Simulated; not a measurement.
# Pt: response to strain

Pt is deformed so: x and y strained by +1 %, z held. What stress and forces result, by LAPW, PAW and all-electron datasets made for the crystal?

Method: DFT PBE, scalar-relativistic.

1 further run of the same task is left out (set aside as unsound or not needed).

## (1) The starting structure

Symmetry: Pm-3m, No. 221, cubic system. The conventional cell has a = 2.625 Å, b = 2.625 Å, c = 2.625 Å, α = 90.00°, β = 90.00°, γ = 90.00°. Pt (site symmetry m-3m) has 6 Pt at 2.62 Å as nearest neighbours.

Coordinates:

```cif
data_structure
_symmetry_space_group_name_H-M 'Pm-3m'
_symmetry_Int_Tables_number 221
_cell_length_a 2.6249
_cell_length_b 2.6249
_cell_length_c 2.6249
_cell_angle_alpha 90.000
_cell_angle_beta 90.000
_cell_angle_gamma 90.000
_cell_volume 18.09
loop_
_atom_site_label
_atom_site_type_symbol
_atom_site_symmetry_multiplicity
_atom_site_Wyckoff_symbol
_atom_site_fract_x
_atom_site_fract_y
_atom_site_fract_z
_atom_site_occupancy
Pt1 Pt 1 a 0.00000 0.00000 0.00000 1
```

The file gives the conventional cell by its symmetry; the runs use the cell typed in the input.

## (2) After the deformation

Space group Pm-3m before, P4/mmm after.

## (3) LAPW, all electrons

File input.yaml:

```yaml
crystal:
  lattice:
    - [2.6511969, 0.0, 0.0]
    - [0.0, 2.6511969, 0.0]
    - [0.0, 0.0, 2.6249474257]
  atoms:
    - { symbol: Pt, position: [0.0, 0.0, 0.0] }
kpoints:
  mp_grid: { grid: [12, 12, 12] }
scf:
  occupations: { method: fermi_dirac, width: 0.08 }
hamiltonian:
  xc: pbe
  pseudopotentials: { kind: all_electron, lapw: { basis_error: 0.00025 } }
output:
  forces: true
  stress: true
  eigenvalues: true
```

Log, shortened:

```text
LAPW: plane waves up to 9.645 Å⁻¹, error target 2.5e-4 eV per atom; small_component_spin mean_spin; Pt in spheres of 1.312 Å, 48 of its electrons in bands, Dirac shells []
[...]
Pseudopotentials: kind: all_electron
Pseudopotential: Pt, LAPW, valence charge 48, Koelling and Harmon's equation, gaussian nucleus
Functional definition: PBE
[...]
Crystal: 1 atoms, lattice volume = 18.450 Å³
Basis set: ecut = 354.4088970285397 eV, 257 PW (Γ), exchange–correlation at level 2
Bands: 29, of which v1, the nominal top of the filled ones, is band 24 counted from 1 (23 counted from 0)
Symmetry: 16 space group operations
Space group: P4/mmm (ITA 123), of the structure as read, at distance tolerance 2.6e-5 Å
k-points: 196 of 1728
[...]
SCF iter   1: F=—  HF=-500957.196464 eV  |F-HF|=—  |Δ(HF+E_count)|=         —  Δρ=3.35e-2  dr2=1.82e-1  ethr=3.79e-4  ⟨swp⟩=2.8  Hψ=34164  notcnv=0
[...]
the basis was enlarged: its passes take 1.5 MiB over the memory plan, 1 of 1 planned eigensolver slots
[...]
SCF iter   6: F=-500956.882468 eV  HF=-500956.882468 eV  |F-HF|=1.44e-7  |Δ(HF+E_count)|=   2.38e-5  Δρ=1.87e-5  dr2=2.77e-8  ethr=1.88e-8  ⟨swp⟩=3.0  Hψ=17398  notcnv=0
[...]
SCF converged after 6 iterations
Free energy (F): -500956.882468 eV
[...]
E sigma→0 (E₀):  -500956.868028 eV
Entropy (-TS):   -0.028881 eV (-28.881 meV/atom)
Fermi energy:    22.233286 eV
[...]
--- Forces (eV/Å), atoms counted from 1 ---
  atom   1  Pt    -0.00000000    -0.00000000     0.00000000
[...]
--- Stress (GPa, compression-positive) ---
       -4.619018       0.000000       0.000000
        0.000000      -4.619018       0.000000
        0.000000       0.000000      -1.190880
  P = ⅓ Tr σ = -3.4763 GPa (-34.763 kbar)
--- Band table (eV; the first three rows and the last of 196) ---
[...]
```

Wall time 30 s (1 thread, shared host).

Result: pressure -3.48 GPa; no gap.

## (4) PAW with frozen cores

input.yaml: that of step 3 with these lines changed.

```diff
@@ -13,3 +13,3 @@
   xc: pbe
-  pseudopotentials: { kind: all_electron, lapw: { basis_error: 0.00025 } }
+  pseudopotentials: { kind: paw }
 output:
@@ -18 +18,2 @@
   eigenvalues: true
+  efg: { contact_densities: true }
```

Log, shortened:

```text
Pt: output.efg is read without spin–orbit coupling, which moves field gradients at and beside such atoms by some per cent and up to a factor of two; PAW files take it under magnetization.noncollinear and magnetization.spin_orbit
[...]
Pseudopotentials: kind: paw
Pseudopotential: Pt, paw, valence charge 18, recommended cutoff 420 eV (normal)
[... 1 set-up line as earlier in the session ...]
[...]
Crystal: 1 atoms, lattice volume = 18.450 Å³
Basis set: ecut = 420 eV, 365 PW (Γ), exchange–correlation on 36×36×36 points (8 copies of the dense FFT grid, shifted against one another)
Bands: 13, of which v1, the nominal top of the filled ones, is band 9 counted from 1 (8 counted from 0)
[... 2 set-up lines as earlier in the session ...]
k-points: 196 of 1728
[...]
SCF converged after 6 iterations
Free energy (F): -12522.574573 eV
[...]
E sigma→0 (E₀):  -12522.560131 eV
Entropy (-TS):   -0.028886 eV (-28.886 meV/atom)
Fermi energy:    17.745237 eV
[...]
--- Forces (eV/Å), atoms counted from 1 ---
  atom   1  Pt    -0.00000000     0.00000000     0.00000000
[...]
--- Stress (GPa, compression-positive) ---
       -4.620366       0.000000       0.000000
        0.000000      -4.620366       0.000000
        0.000000       0.000000      -1.184080
  P = ⅓ Tr σ = -3.4749 GPa (-34.749 kbar)
--- PAW observables at the nuclei: V_zz in 10²¹ V/m², potentials from the cell's mean, atoms counted from 1 ---
  atom   1  Pt V_zz =    +0.194800   η = 0.0000   by run symmetry: allowed
            electrostatic potential = -16123.046417 V   contact ρ = 12084588.841938 e/Å³
--- Band table (eV; the first three rows and the last of 196) ---
  k-point 0: bands = ["-80.2085", "-34.2254", "-34.2254", "-34.2218", "9.5978", "12.3016", "12.3745", "18.0218", "18.0804", "18.0804", "32.7061", "32.7061", "33.1142"]
[...]
```

Run time: 3 s. Hardware: 1 thread, shared host.

Read from it: pressure -3.47 GPa; no gap; Vzz Pt 0.19 (η = 0.00) (10²¹ V/m²).

## (5) Datasets made for this crystal

input.yaml: that of step 4 with these lines changed.

```diff
@@ -13,3 +13,3 @@
   xc: pbe
-  pseudopotentials: { kind: paw }
+  pseudopotentials: { kind: all_electron, datasets: crystal }
 output:
```

Log, shortened:

```text
[...]
Pt: output.efg is read without spin–orbit coupling, which moves field gradients at and beside such atoms by some per cent and up to a factor of two; PAW files take it under magnetization.noncollinear and magnetization.spin_orbit
[...]
[... 1 set-up line as earlier in the session ...]
Pseudopotential: Pt, paw, valence charge 18, recommended cutoff 300 eV (normal), Koelling and Harmon's equation, gaussian nucleus
[... 1 set-up line as earlier in the session ...]
[...]
Crystal: 1 atoms, lattice volume = 18.450 Å³
Basis set: ecut = 300 eV, 203 PW (Γ), exchange–correlation on 30×30×30 points (8 copies of the dense FFT grid, shifted against one another)
Bands: 9, of which v1, the nominal top of the filled ones, is band 5 counted from 1 (4 counted from 0)
[... 2 set-up lines as earlier in the session ...]
k-points: 196 of 1728
[...]
Fermi energy:    22.233281 eV
[...]
  The terms above E_closure are by the made datasets' own strengths, without shells solved beside the bands.
--- Forces (eV/Å), atoms counted from 1 ---
  atom   1  Pt    -0.00000000    -0.00000000     0.00000000
[...]
--- Stress (GPa, compression-positive) ---
       -4.617249       0.000000       0.000000
        0.000000      -4.617249       0.000000
        0.000000       0.000000      -1.188478
  P = ⅓ Tr σ = -3.4743 GPa (-34.743 kbar)
  It holds what live shells' own plane waves past their cutoff add
--- PAW observables at the nuclei: V_zz in 10²¹ V/m², potentials from the cell's mean, atoms counted from 1 ---
  atom   1  Pt V_zz =    +0.189916   η = 0.0000   by run symmetry: allowed
            electrostatic potential = -16123.119476 V   contact ρ = 12077658.545191 e/Å³
--- Band table (eV; the first three rows and the last of 196) ---
  k-point 0: bands = ["14.0840", "16.7902", "16.8626", "22.5100", "22.5691", "22.5691", "37.1895"]
[...]
```

Wall time 7.7 s (1 thread, shared host).

Result: pressure -3.47 GPa; no gap; Vzz Pt 0.19 (η = 0.00) (10²¹ V/m²).

## (6) Stress and forces compared

Stress (GPa, compression positive):

| method | xx | yy | zz | yz | xz | xy |
| --- | --- | --- | --- | --- | --- | --- |
| LAPW | -4.62 | -4.62 | -1.19 | 0.00 | 0.00 | 0.00 |
| PAW | -4.62 | -4.62 | -1.18 | 0.00 | 0.00 | 0.00 |
| crystal datasets | -4.62 | -4.62 | -1.19 | 0.00 | 0.00 | 0.00 |

| method | pressure (GPa) | Vzz Pt (10²¹ V/m²) | SCF cycles, all passes | time |
| --- | --- | --- | --- | --- |
| LAPW | -3.48 | – | 6 | 30 s |
| PAW | -3.47 | 0.19 | 6 | 3 s |
| crystal datasets | -3.47 | 0.19 | 9 | 7.7 s |

## (7) What came out

```
                                 quantity                                              value
                                 pressure  LAPW -3.48, PAW -3.47, crystal datasets -3.47 GPa
largest shear or deviatoric stress (LAPW)                                           2.29 GPa
```

In words: The largest part of the stress beyond the pressure is 2.29 GPa in size, in the zz component. No run of the undeformed cell stands beside it, so the pressure holds what the given cell had before the change. PAW: stress within 0.01 GPa of LAPW. Crystal datasets: stress within 0.01 GPa of LAPW. Spin-orbit coupling is left out, though the cell holds Pt; in elements this heavy it can shift bands and gaps by tenths of an eV.
